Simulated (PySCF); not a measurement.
Bonds broken one at a time in the series allenyl-X. All species are isolated molecules in the gas phase. One relaxed conformer stands for each flexible species; it need not be the lowest. Strings in code marks are SMILES.

The numbers are results of PBE-D3(BJ)/def2-TZVP // B3LYP-D3(BJ)/def2-TZVP run with PySCF, not measurements. 

A: radical fragment (`[CH2]C=C=C`)
B: whole molecule (`C=C=CCl`)
C: whole molecule (`[SiH3]C=C=C`)
D: whole molecule (`C=C=CI`)
E: radical fragment (`[NH2]`)
F: whole molecule (`C=C=C`)

Which member has the highest dipole moment?

E (1.90 D); next is B (1.63 D).
